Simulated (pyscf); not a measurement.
H₃Si–GaH–AsH₂ (SMILES [SiH3][GaH][AsH2]) → Ga–AsH₂ (SMILES [Ga][AsH2]) [singlet] + SiH₄ (SMILES [SiH4]), a 1,1-elimination (singlet surface; Ga–Si, Ga–H broken, H–Si formed). Structures and frequencies: ωB97X-D3(BJ)/def2-SVP in PySCF. Energies in eV from the reactant's lowest minimum found.

AM1 to PM7: differences of heats of formation from MOPAC, which are fitted to 298 K values and so differ in kind from electronic energies by zero-point and thermal terms. 

Question: In single points PM6 puts the saddle at 1.85 eV and the reaction energy at +3.22 eV. Should these be trusted to within a few kcal/mol? Compare with ωB97M-D3(BJ)/def2-TZVP.

Answer: ωB97M-D3(BJ)/def2-TZVP gives ΔE‡ = 1.61 eV and ΔE = +0.56 eV. PM6 lies 0.24 eV over it in the barrier and 2.67 eV over it in the reaction energy, so on this step it does not hold to within 0.13 eV. At PM6 this geometry lies under one side, so its ΔE‡ may be no barrier of that level. ωB97M-D3(BJ)/def2-TZVP has limits of its own. On the product side the descent ends in a complex (not fully relaxed), 0.27 eV under the separated species and 1.13 eV under the saddle at ωB97X-D3(BJ)/def2-TZVP. At ωB97X-D3(BJ)/def2-TZVP the barrier from the zero used here is 1.72 eV. One saddle was located; it need not be the lowest between these sides. In the def2 sets elements up to Kr have no core potential.
